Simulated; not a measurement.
We consider spinel ZnGa2O4, described by BLYP (plane waves, PAW).

Settings: plane-wave cutoff 520 eV, 8×8×8 k mesh, Fermi–Dirac smearing 0.01 eV, scalar-relativistic PAW data made under PBE.

The cell is scaled about its equilibrium volume:

Shape and atoms are relaxed at each volume.

```json
[
 {"V (Å³/atom)": "10.645", "P (GPa)": "7.01", "direct gap at Γ (eV)": "2.689", "smallest gap on the k mesh (eV)": "2.506"},
 {"V (Å³/atom)": "10.867", "P (GPa)": "3.31", "direct gap at Γ (eV)": "2.540", "smallest gap on the k mesh (eV)": "2.361"},
 {"V (Å³/atom)": "11.089", "P (GPa)": "0.01", "direct gap at Γ (eV)": "2.396", "smallest gap on the k mesh (eV)": "2.220"},
 {"V (Å³/atom)": "11.311", "P (GPa)": "-2.95", "direct gap at Γ (eV)": "2.258", "smallest gap on the k mesh (eV)": "2.085"},
 {"V (Å³/atom)": "11.532", "P (GPa)": "-5.59", "direct gap at Γ (eV)": "2.123", "smallest gap on the k mesh (eV)": "1.954"}
]
```

The fundamental gap (2.22 eV at the equilibrium volume, with added k points) lies elsewhere than Γ–Γ.

Note: the bulk modulus comes from volumes at which shape and atoms were relaxed.

Spin–orbit coupling is not included.

The program is an electronic-structure code.
